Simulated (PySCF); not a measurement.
Work out the structure from these simulated measurements.

Formula: C5H8O.

- Triplet: lowest triplet excitation (Tamm–Dancoff): 3.44 eV [TDA wB97X-D/def2-SVPD]
- XPS: C1s 290.5, C1s 290.8, C1s 290.8, C1s 290.8, C1s 293.1, O1s 537.3 eV [ΔSCF SCAN, pcX-2 on the ionised atom, pcseg-1 elsewhere, spin-free X2C]
- Polarisability: 64.1 au [wB97X-D/def2-SVPD]
- Dipole: 2.78 D [wB97X-D/def2-SVPD]
- UV, strongest line: among the 8 lowest singlet transitions: S2 at 6.16 eV (201 nm, f = 0.297) [TDDFT wB97X-D/def2-SVPD]
- Rotational structure: rotational constants A, B, C: 9.562, 2.143, 1.790 GHz [GFN2-xTB]
- UV, first state: lowest singlet excitation: 3.88 eV (319 nm, f = 0.000) [TDDFT wB97X-D/def2-SVPD]

Gas-phase values; electronic properties from PySCF, density fitting. Levels stand in brackets. Isolated species at its GFN2-xTB geometry (one conformer only).

Question: Give a SMILES that accounts for the data.

Answer: Numbering: `[CH2:1]=[CH:2][C:3](=[O:4])[CH2:5][CH3:6]`. Its formula, C5H8O, gives 2 degrees of unsaturation: 0 rings and 2 π bonds in the structure found. The core levels belong to: C1s 290.5 eV, methyl carbon [C6]; C1s 290.8 eV, terminal =CH2 carbon [C1]; C1s 290.8 eV, alkene CH carbon [C2]; C1s 290.8 eV, sp3 carbon next to a carbonyl [C5]; C1s 293.1 eV, ketone carbonyl carbon [C3]; O1s 537.3 eV, ketone oxygen [O4]. By its constants the optimised geometry is an asymmetric top. Structure: `C=CC(=O)CC`. Computed isomers that give other values at the same levels: `C#CCCCO` (lowest singlet excitation: 6.80 eV (182 nm, f = 0.000)); `C1C[C@@H]2O[C@@H]2C1` (rotational constant A: 5.826 GHz; this holds for the one conformer computed); `C/C=C(/C)C=O` (lowest singlet excitation: 3.65 eV (339 nm, f = 0.001)). The assignments are read from this structure; whether some other isomer fits the data as well wasn't checked.

The values belong to the conformer `[CH2:1]=[CH:2][C:3](=[O:4])[CH2:5][CH3:6]`: C1–C2–C3–O4 4°, C2–C3–C5–C6 -179°.

Cost: 5 timed runs behind this (inputs of 14 atoms) needed 21 to 62 s of wall time each (median 30 s), on one thread (processor not recorded).
